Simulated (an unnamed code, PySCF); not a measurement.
Molecule: NO, net charge 0, doublet state. 
Structure (B3LYP-D3(BJ)/def2-TZVP (unnamed code) minimum search):
SMILES: [N][O]
```xyz
2

N      0.0000     0.0000    -0.6106
O      0.0000     0.0000     0.5343
```
Charge 0, spin multiplicity 2.

Total electronic energies in hartree. Valence correlation only, unless marked. UHF or UKS for open shells. No spin-orbit coupling. No relativistic terms. CBS(X,Y): correlation extrapolated as X^-3; Hartree-Fock from the larger set (for Q and 5 zeta extrapolated as (X+1)exp(-9√X)). The bracket is a focal-point correction in the basis named.

```csv
level,program,energy (Eh)
HF/def2-TZVPD,PySCF,-129.30391
RI-HF/aug-cc-pVQZ,unnamed code,-129.30768
PBE0-D3(BJ)/def2-TZVP,unnamed code + dftd3,-129.80681
PBE0-D4/def2-TZVP,unnamed code + dftd4,-129.80680
BHLYP-D4/def2-TZVPD,unnamed code + dftd4,-129.87962
TPSSh-D4/def2-TZVPD,PySCF + dftd4,-129.94923
B2GP-PLYP/def2-TZVPD,unnamed code,-129.84081
MP2/aug-cc-pVQZ,unnamed code,-129.73645
RI-MP2/aug-cc-pVQZ,unnamed code,-129.73625
RI-MP2/def2-TZVPP,unnamed code,-129.69699
CCSD/cc-pVDZ,unnamed code,-129.58661
CCSD(T)/aug-cc-pVDZ,unnamed code,-129.62423
"RI-MP2/CBS(aug-cc-pVTZ,aug-cc-pVQZ)+[CCSD(T)-MP2]/aug-cc-pVTZ",unnamed code,-129.7790
"RI-MP2/CBS(aug-cc-pVTZ,aug-cc-pVQZ)+[CCSD(T)-MP2]/aug-cc-pVQZ",unnamed code,-129.7767
"CCSD(T)/CBS(cc-pVQZ,cc-pV5Z)",unnamed code,-129.7778
```

Totals of different functionals don't rank their quality; only differences between species are comparable.
